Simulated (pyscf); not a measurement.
**Routes from H₃Si–SH + H₂S**

Candidate steps break at most two bonds and form at most two. Each was searched with GFN2-xTB (tblite) first. Optimised with ωB97X-D3(BJ)/def2-SVP in PySCF. Energies: ωB97M-D3(BJ)/def2-TZVP, kJ/mol, from the separated reactants, singlet surface; ΔG‡ with ideal gas, 1 atm, RRHO with modes under 100 cm⁻¹ raised to 100, one conformer, R ln 2 for chiral ones without a mode under 150 cm⁻¹.

```json
[
 {"products": "H₃Si–SH + H₂S", "type": "four-centre exchange (H–S, S–Si broken, S–Si, H–S formed)", "ΔE‡": "167.0", "ΔE": "0.0", "ΔG‡ 298 K": "206.7", "ΔG‡ 900 K": "291.9", "ν‡ (cm⁻¹)": "768i"},
 {"products": "H₃Si–SH + H₂S", "type": "four-centre exchange (H–S, H–S broken, H–S, H–S formed)", "ΔE‡": "182.6", "ΔE": "0.0", "ΔG‡ 298 K": "218.4", "ΔG‡ 900 K": "306.5", "ν‡ (cm⁻¹)": "2013i"},
 {"products": "HS–SiH₂–SH + H₂", "type": "four-centre exchange", "ΔE‡": "186.0", "ΔE": "-41.9", "ΔG‡ 298 K": "229.6", "ΔG‡ 900 K": "323.3", "ν‡ (cm⁻¹)": "1368i"},
 {"products": "HS–SH + SiH₄", "type": "four-centre exchange", "ΔE‡": "379.6", "ΔE": "+94.3", "ΔG‡ 298 K": "420.5", "ΔG‡ 900 K": "511.0", "ν‡ (cm⁻¹)": "1055i"}
]
```

Candidates for which no direct saddle was found, with how the search ended (this doesn't prove that none exists):
- H₃Si–S–SH + H₂: saddle search did not converge

Plain bond fissions and candidates not yet searched are not listed, and one of them may be faster. Each barrier is that of the saddle found; lower ones may exist.
